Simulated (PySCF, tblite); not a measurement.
# C2H2O: deprotonation, part 2 of 3

tblite 0.8.0 and PySCF 2.14.0. Atoms count from 0. The steps go on from the part before.

## 11. Single point (C2HO−, C#C[O-]): M06-2X/ma-def2-TZVP

Geometry: PBE0-D3(BJ)/ma-def2-SVP.

What the job is given:

```
{"job": {"kind": "sp", "xc": "M06-2X", "basis": "ma-def2-TZVP", "grid": 3}, "charge": -1, "multiplicity": 1}
C      1.095701    -0.167608    -0.040942
C     -0.138421     0.005920    -0.220904
O     -1.351403     0.097176    -0.319925
H      2.122316     0.064039    -0.264154
```

What it wrote:

```text
coarse grid: 18016 points
cycle   1  E = -151.9052038516  dE =  3.995e-01  |g| = 6.724e-01  |ddm| = 1.898e+00
cycle   2  E = -151.8392016682  dE =  6.600e-02  |g| = 9.526e-01  |ddm| = 1.763e+00
cycle   3  E = -152.0022235368  dE = -1.630e-01  |g| = 1.552e-01  |ddm| = 9.960e-01
cycle   4  E = -152.0072507877  dE = -5.027e-03  |g| = 5.001e-02  |ddm| = 2.411e-01
cycle   5  E = -152.0078193026  dE = -5.685e-04  |g| = 1.601e-02  |ddm| = 1.153e-01
cycle   6  E = -152.0078847485  dE = -6.545e-05  |g| = 3.170e-03  |ddm| = 2.011e-02
cycle   7  E = -152.0078875224  dE = -2.774e-06  |g| = 4.218e-04  |ddm| = 1.451e-02
final grid: 52128 points
cycle   8  E = -152.0084305504  dE = -2.793e-06  |g| = 1.237e-03  |ddm| = 1.804e-02
cycle   9  E = -152.0084304326  dE =  1.178e-07  |g| = 1.636e-03  |ddm| = 2.673e-03
cycle  10  E = -152.0084308567  dE = -4.241e-07  |g| = 2.068e-04  |ddm| = 9.898e-04
cycle  11  E = -152.0084308633  dE = -6.632e-09  |g| = 1.390e-04  |ddm| = 3.767e-04
cycle  12  E = -152.0084308680  dE = -4.692e-09  |g| = 3.898e-05  |ddm| = 2.180e-04
converged SCF energy = -152.0084308680
```

Run time: 3.5 s. Hardware: 1 thread of Intel Xeon Platinum 8259CL at 2.50GHz, shared host.

## 12. Optimising the geometry with GFN2-xTB

This step treats C₂HO−, `[C-]#CO`.

What the job is given:

```
{"job": {"kind": "relax", "xc": "GFN2-xTB", "basis": "xTB"}, "charge": -1, "multiplicity": 1}
C      1.099600     0.039000    -0.275600
C     -0.124400    -0.027300    -0.137800
O     -1.388500    -0.146500    -0.010500
H     -1.692900     0.033000     0.875300
```

What it wrote:

```text
step      E/eV     max force
  0    -241.02852    7.531
  1    -240.97969   12.966
  2    -241.52976    1.847
  3    -241.56498    0.472
  4    -241.56914    0.158
  5    -241.56956    0.121
  6    -241.57076    0.122
  7    -241.57090    0.076
  8    -241.57102    0.041
  9    -241.57107    0.062
 10    -241.57117    0.063
 11    -241.57120    0.030
 12    -241.57121    0.014
 13    -241.57122    0.018
 14    -241.57123    0.023
 15    -241.57123    0.013
 16    -241.57123    0.003
```

Relaxation path: (the energy doesn't fall at every step)

| step | energy from step 0 (eV) | largest force (eV/Å) |
| --- | --- | --- |
| 0 | 0.0000 | 7.5314 |
| 1 | 0.0488 | 12.9656 |
| 2 | -0.5012 | 1.8470 |
| 3 | -0.5365 | 0.4718 |
| 4 | -0.5406 | 0.1578 |
| 5 | -0.5410 | 0.1212 |
| 6 | -0.5422 | 0.1221 |
| 7 | -0.5424 | 0.0764 |
| 8 | -0.5425 | 0.0415 |
| 9 | -0.5426 | 0.0620 |
| 10 | -0.5427 | 0.0625 |
| 11 | -0.5427 | 0.0302 |
| 12 | -0.5427 | 0.0136 |
| 13 | -0.5427 | 0.0181 |
| 14 | -0.5427 | 0.0227 |
| 15 | -0.5427 | 0.0133 |
| 16 | -0.5427 | 0.0030 |

Distances of close pairs at the start and the end, largest changes first:

| bond | before (Å) | after (Å) | change (Å) |
| --- | --- | --- | --- |
| C1–O2 | 1.276 | 1.460 | +0.184 |
| C0–C1 | 1.234 | 1.218 | -0.015 |
| O2–H3 | 0.954 | 0.962 | +0.009 |

The next job starts from the end point, and lists it.

## 13. Infrared spectrum with GFN2-xTB

What the job is given:

```
{"job": {"kind": "ir", "xc": "GFN2-xTB", "basis": "xTB"}, "charge": -1, "multiplicity": 1}
C      1.151170     0.055041    -0.267378
C     -0.058762    -0.042019    -0.163082
O     -1.507647    -0.154592    -0.021311
H     -1.691058     0.039703     0.903240
```

What it wrote:

```text
mode    cm-1     km/mol
  1     371.6      7.69
  2     396.6     12.38
  3     770.1    145.37
  4    1059.8     38.57
  5    2080.4    144.61
  6    3524.4     47.50
ZPE 49.064  H(298)-E 60.996  G(298)-E -12.253 kJ/mol  S 245.68 J/(mol K)
```

Which atoms move in the most intense modes:

| cm⁻¹ | km/mol | atoms |
| --- | --- | --- |
| 372 | 7.7 | C1 64 %, C0 22 % |
| 397 | 12.4 | C1 69 %, C0 20 %, O2 11 % |
| 770 | 145.4 | O2 59 %, C0 24 %, C1 17 % |
| 1060 | 38.6 | H3 87 % |
| 2080 | 144.6 | C1 54 %, C0 46 % |
| 3524 | 47.5 | H3 94 % |

## 14. Geometry optimisation at PBE0-D3(BJ)/ma-def2-SVP

This step treats C₂HO−, `[C-]#CO`.

What the job is given:

```
{"job": {"xc": "PBE0", "basis": "ma-def2-SVP", "d3": "d3bj", "grid": 1, "kind": "geom"}, "charge": -1, "multiplicity": 1}
C      1.151170     0.055041    -0.267378
C     -0.058762    -0.042019    -0.163082
O     -1.507647    -0.154592    -0.021311
H     -1.691058     0.039703     0.903240
```

What it wrote:

```text
step   0  E = -151.63221042  max force = 0.116806
step   1  E = -151.63633662  max force = 0.028571
step   2  E = -151.63862405  max force = 0.013552
step   3  E = -151.63990488  max force = 0.008234
step   4  E = -151.64041113  max force = 0.002133
step   5  E = -151.64041624  max force = 0.000318
optimisation converged
```

It took 4.9 s on 1 thread of Intel Xeon Platinum 8259CL at 2.50GHz, shared host.

Step by step:

| step | energy from step 0 (eV) | largest force component (eV/Å) |
| --- | --- | --- |
| 0 | 0.0000 | 6.0064 |
| 1 | -0.1123 | 1.4692 |
| 2 | -0.1745 | 0.6969 |
| 3 | -0.2094 | 0.4234 |
| 4 | -0.2232 | 0.1097 |
| 5 | -0.2233 | 0.0164 |

Close pairs (by a distance rule), those that changed most:

| bond | before (Å) | after (Å) | change (Å) |
| --- | --- | --- | --- |
| C1–O2 | 1.460 | 1.356 | -0.104 |
| C0–C1 | 1.218 | 1.250 | +0.032 |
| O2–H3 | 0.962 | 0.962 | -0.000 |

The next job starts from the end point, and lists it.

| at the end point | value |
| --- | --- |
| point group (found at 0.08 Å tolerance) | Cs |
| rotational constants (GHz, main isotopes) | 643.1, 10.264, 10.103 |

## 15. Harmonic vibrations (C₂HO−, [C-]#CO): PBE0-D3(BJ)/ma-def2-SVP

What the job is given:

```
{"job": {"xc": "PBE0", "basis": "ma-def2-SVP", "d3": "d3bj", "grid": 2, "kind": "hessian"}, "charge": -1, "multiplicity": 1}
C      1.038507     0.491405    -0.320534
C     -0.127992     0.073516    -0.152852
O     -1.394800    -0.386115    -0.001761
H     -1.622027    -0.280532     0.926959
```

What it wrote:

```text
coarse grid: 3880 points
cycle   1  E = -151.4968055276  dE =  3.440e-01  |g| = 6.231e-01  |ddm| = 2.427e+00
cycle   2  E = -151.3347101079  dE =  1.621e-01  |g| = 9.268e-01  |ddm| = 5.934e+01
cycle   3  E = -151.5948255147  dE = -2.601e-01  |g| = 2.566e-01  |ddm| = 5.827e+01
cycle   4  E = -151.6113652727  dE = -1.654e-02  |g| = 4.293e-02  |ddm| = 3.257e-01
cycle   5  E = -151.6117559514  dE = -3.907e-04  |g| = 1.078e-02  |ddm| = 2.807e-01
cycle   6  E = -151.6117762194  dE = -2.027e-05  |g| = 4.807e-03  |ddm| = 5.054e-02
cycle   7  E = -151.6117826260  dE = -6.407e-06  |g| = 7.969e-04  |ddm| = 5.045e-02
final grid: 39000 points
cycle   8  E = -151.6404333667  dE = -6.435e-06  |g| = 5.791e-03  |ddm| = 2.922e-02
cycle   9  E = -151.6404250397  dE =  8.327e-06  |g| = 8.700e-03  |ddm| = 4.759e-02
cycle  10  E = -151.6404403342  dE = -1.529e-05  |g| = 9.526e-04  |ddm| = 2.284e-02
cycle  11  E = -151.6404405529  dE = -2.187e-07  |g| = 2.121e-04  |ddm| = 1.328e-03
cycle  12  E = -151.6404405637  dE = -1.082e-08  |g| = 7.827e-05  |ddm| = 1.197e-03
cycle  13  E = -151.6404405656  dE = -1.915e-09  |g| = 5.997e-06  |ddm| = 7.699e-04
cycle  14  E = -151.6404405656  dE = -1.813e-11  |g| = 1.485e-06  |ddm| = 7.625e-05
converged SCF energy = -151.6404405656

mode    cm-1
  1     319.1
  2     387.5
  3     983.1
  4    1203.7
  5    2094.5
  6    3852.1
ZPE 52.875  H(298)-E 64.825  G(298)-E -8.371 kJ/mol  S 245.50 J/(mol K)
```

Wall time 14 s (1 thread of Intel Xeon Platinum 8259CL at 2.50GHz, shared host); peak memory 0.78 GiB.

Zero-point energy 52.88 kJ/mol (xTB gave 49.06).

## 16. Single point (C2HO−, [C-]#CO): M06-2X/ma-def2-TZVP

Geometry: PBE0-D3(BJ)/ma-def2-SVP.

What the job is given:

```
{"job": {"kind": "sp", "xc": "M06-2X", "basis": "ma-def2-TZVP", "grid": 3}, "charge": -1, "multiplicity": 1}
C      1.038507     0.491405    -0.320534
C     -0.127992     0.073516    -0.152852
O     -1.394800    -0.386115    -0.001761
H     -1.622027    -0.280532     0.926959
```

What it wrote:

```text
coarse grid: 18016 points
cycle   1  E = -151.8272793572  dE =  3.599e-01  |g| = 5.981e-01  |ddm| = 1.788e+00
cycle   2  E = -151.8000083061  dE =  2.727e-02  |g| = 6.942e-01  |ddm| = 1.050e+01
cycle   3  E = -151.9232160066  dE = -1.232e-01  |g| = 1.561e-01  |ddm| = 9.880e+00
cycle   4  E = -151.9287859504  dE = -5.570e-03  |g| = 4.255e-02  |ddm| = 2.170e-01
cycle   5  E = -151.9291971307  dE = -4.112e-04  |g| = 1.037e-02  |ddm| = 3.586e-01
cycle   6  E = -151.9292220960  dE = -2.497e-05  |g| = 4.173e-03  |ddm| = 6.890e-02
cycle   7  E = -151.9292279025  dE = -5.806e-06  |g| = 9.604e-04  |ddm| = 2.466e-02
final grid: 52128 points
cycle   8  E = -151.9295371503  dE = -3.858e-06  |g| = 1.707e-03  |ddm| = 1.853e-02
cycle   9  E = -151.9295361017  dE =  1.049e-06  |g| = 2.740e-03  |ddm| = 6.735e-03
cycle  10  E = -151.9295378761  dE = -1.774e-06  |g| = 2.555e-04  |ddm| = 2.719e-03
cycle  11  E = -151.9295378850  dE = -8.866e-09  |g| = 1.690e-04  |ddm| = 4.864e-04
cycle  12  E = -151.9295378908  dE = -5.770e-09  |g| = 1.471e-05  |ddm| = 1.934e-04
converged SCF energy = -151.9295378908
```

Run time: 3.7 s. Hardware: 1 thread of Intel Xeon Platinum 8259CL at 2.50GHz, shared host.

## 17. Deprotonation: M06-2X/ma-def2-TZVP

This step combines the energies above: geometries from PBE0-D3(BJ)/ma-def2-SVP, zero-point and thermal terms from PBE0-D3(BJ)/ma-def2-SVP.

What the job is given:

```
{"job": {"kind": "ac", "geom": {"xc": "PBE0", "basis": "ma-def2-SVP", "d3": "d3bj", "grid": 1}, "hess": 1, "level": {"xc": "M06-2X", "basis": "ma-def2-TZVP", "grid": 3}}, "charge": 0, "multiplicity": 1}
C      1.083307     0.045086    -0.270299
C     -0.113702    -0.035917    -0.114744
O     -1.405919    -0.138936    -0.013666
H      2.145106     0.117168    -0.402444
H     -1.690450     0.018355     0.895886
```

Output (the driver's rows laid out field by field):

```text
deprotonation site by site, M06-2X/ma-def2-TZVP // PBE0-D3(BJ)/ma-def2-SVP

row 1
  formula                 C2HO
  charge                  -1
  multiplicity            1
  smiles                  C#C[O-]
  kept                    yes
  pieces                  1
  point_group             Cs
  atom                    2
  element                 O
  electronic              1411.5
  enthalpy                1382.84
  free_energy             1352.39
  share_gas               1.0

row 2
  formula                 C2HO
  charge                  -1
  multiplicity            1
  smiles                  [C-]#CO
  kept                    yes
  pieces                  1
  point_group             Cs
  atom                    0
  element                 C
  electronic              1618.64
  enthalpy                1593.0
  free_energy             1560.85
  share_gas               3.016e-37
```

Run time: 78 s. Hardware: 1 thread of Intel Xeon Platinum 8259CL at 2.50GHz, shared host.

Energy needed to remove a proton (kJ/mol, gas phase, 298 K for the thermal columns):

| site | product | electronic | enthalpy | free energy |
| --- | --- | --- | --- | --- |
| O2 | C#C[O-] | 1411.5 | 1382.8 | 1352.4 |
| C0 | [C-]#CO | 1618.6 | 1593.0 | 1560.8 |

## 18. Single point (C₂H₂O): wavefunction

Geometry: PBE0-D3(BJ)/ma-def2-SVP.

What the job is given:

```
{"job": {"kind": "sp", "xc": "CCSD(T)", "basis": "ma-def2-TZVP", "grid": 2}, "charge": 0, "multiplicity": 1}
C      1.083307     0.045086    -0.270299
C     -0.113702    -0.035917    -0.114744
O     -1.405919    -0.138936    -0.013666
H      2.145106     0.117168    -0.402444
H     -1.690450     0.018355     0.895886
```

Method: wavefunction single point, frozen core, gas phase.

What it wrote:

```text
final grid: 44368 points
cycle   1  E = -151.6856479917  dE =  5.730e-01  |g| = 4.257e-01  |ddm| = 2.037e+00
cycle   2  E = -151.7241563121  dE = -3.851e-02  |g| = 1.805e-01  |ddm| = 5.711e-01
cycle   3  E = -151.7305115665  dE = -6.355e-03  |g| = 5.904e-02  |ddm| = 2.112e-01
cycle   4  E = -151.7314790346  dE = -9.675e-04  |g| = 1.644e-02  |ddm| = 6.460e-02
cycle   5  E = -151.7315546324  dE = -7.560e-05  |g| = 5.565e-03  |ddm| = 2.063e-02
cycle   6  E = -151.7315653455  dE = -1.071e-05  |g| = 2.077e-03  |ddm| = 8.676e-03
cycle   7  E = -151.7315689733  dE = -3.628e-06  |g| = 8.146e-04  |ddm| = 5.116e-03
cycle   8  E = -151.7315701044  dE = -1.131e-06  |g| = 3.234e-04  |ddm| = 2.274e-03
cycle   9  E = -151.7315702930  dE = -1.886e-07  |g| = 9.103e-05  |ddm| = 1.072e-03
cycle  10  E = -151.7315703036  dE = -1.058e-08  |g| = 1.561e-05  |ddm| = 2.728e-04
cycle  11  E = -151.7315703037  dE = -1.788e-10  |g| = 3.859e-06  |ddm| = 4.754e-05
converged SCF energy = -151.7315703037
E(HF, exact integrals) = -151.7316264015
E(MP2) = -152.2673782593
E(CCSD) = -152.2770152558
E(CCSD(T)) = -152.3019707878
T1 diagnostic = 0.0134
```

Run time: 35 s. Hardware: 1 thread of Intel Xeon Platinum 8259CL at 2.50GHz, shared host; peak memory 1.1 GiB.

## 19. Single point (C2HO−, C#C[O-]): wavefunction

Geometry: PBE0-D3(BJ)/ma-def2-SVP.

What the job is given:

```
{"job": {"kind": "sp", "xc": "CCSD(T)", "basis": "ma-def2-TZVP", "grid": 2}, "charge": -1, "multiplicity": 1}
C      1.095701    -0.167608    -0.040942
C     -0.138421     0.005920    -0.220904
O     -1.351403     0.097176    -0.319925
H      2.122316     0.064039    -0.264154
```

Level: wavefunction single point, frozen core, gas phase.

What it wrote:

```text
final grid: 39000 points
cycle   1  E = -151.1039963600  dE =  4.188e-01  |g| = 5.796e-01  |ddm| = 1.761e+00
cycle   2  E = -151.1504076462  dE = -4.641e-02  |g| = 4.223e-01  |ddm| = 8.140e-01
cycle   3  E = -151.1805224525  dE = -3.011e-02  |g| = 6.306e-02  |ddm| = 2.710e-01
cycle   4  E = -151.1816090208  dE = -1.087e-03  |g| = 2.380e-02  |ddm| = 1.226e-01
cycle   5  E = -151.1817924254  dE = -1.834e-04  |g| = 6.382e-03  |ddm| = 4.738e-02
cycle   6  E = -151.1818106741  dE = -1.825e-05  |g| = 2.193e-03  |ddm| = 2.772e-02
cycle   7  E = -151.1818145451  dE = -3.871e-06  |g| = 9.131e-04  |ddm| = 1.825e-02
cycle   8  E = -151.1818159021  dE = -1.357e-06  |g| = 3.648e-04  |ddm| = 1.201e-02
cycle   9  E = -151.1818161345  dE = -2.324e-07  |g| = 1.338e-04  |ddm| = 3.601e-03
cycle  10  E = -151.1818161669  dE = -3.235e-08  |g| = 4.634e-05  |ddm| = 1.736e-03
cycle  11  E = -151.1818161709  dE = -4.007e-09  |g| = 1.015e-05  |ddm| = 7.658e-04
converged SCF energy = -151.1818161709
E(HF, exact integrals) = -151.1818915881
E(MP2) = -151.7347478391
E(CCSD) = -151.7335008684
E(CCSD(T)) = -151.7628784120
T1 diagnostic = 0.0178
```

It took 31 s on 1 thread of Intel Xeon Platinum 8259CL at 2.50GHz, shared host; peak memory 1.1 GiB.

## 20. Single point (C2HO−, [C-]#CO): wavefunction

Geometry: PBE0-D3(BJ)/ma-def2-SVP.

What the job is given:

```
{"job": {"kind": "sp", "xc": "CCSD(T)", "basis": "ma-def2-TZVP", "grid": 2}, "charge": -1, "multiplicity": 1}
C      1.038507     0.491405    -0.320534
C     -0.127992     0.073516    -0.152852
O     -1.394800    -0.386115    -0.001761
H     -1.622027    -0.280532     0.926959
```

Level: wavefunction single point, frozen core, gas phase.

What it wrote:

```text
final grid: 39000 points
cycle   1  E = -151.0256445952  dE =  3.456e-01  |g| = 4.959e-01  |ddm| = 1.717e+00
cycle   2  E = -151.0821355842  dE = -5.649e-02  |g| = 2.969e-01  |ddm| = 8.396e-01
cycle   3  E = -151.1030925855  dE = -2.096e-02  |g| = 7.003e-02  |ddm| = 3.398e-01
cycle   4  E = -151.1052147673  dE = -2.122e-03  |g| = 3.469e-02  |ddm| = 1.512e-01
cycle   5  E = -151.1056983380  dE = -4.836e-04  |g| = 9.122e-03  |ddm| = 8.536e-02
cycle   6  E = -151.1057555812  dE = -5.724e-05  |g| = 3.577e-03  |ddm| = 3.692e-02
cycle   7  E = -151.1057625659  dE = -6.985e-06  |g| = 1.117e-03  |ddm| = 1.240e-02
cycle   8  E = -151.1057636402  dE = -1.074e-06  |g| = 3.985e-04  |ddm| = 3.556e-03
cycle   9  E = -151.1057638444  dE = -2.043e-07  |g| = 1.899e-04  |ddm| = 1.188e-03
cycle  10  E = -151.1057639109  dE = -6.653e-08  |g| = 6.765e-05  |ddm| = 9.430e-04
cycle  11  E = -151.1057639191  dE = -8.174e-09  |g| = 1.963e-05  |ddm| = 2.795e-04
converged SCF energy = -151.1057639191
E(HF, exact integrals) = -151.1058464272
E(MP2) = -151.6517542232
E(CCSD) = -151.6571707364
E(CCSD(T)) = -151.6849907154
T1 diagnostic = 0.0171
```

Run time: 31 s. Hardware: 1 thread of Intel Xeon Platinum 8259CL at 2.50GHz, shared host; peak memory 1.1 GiB.

[end of part 2 of 3]
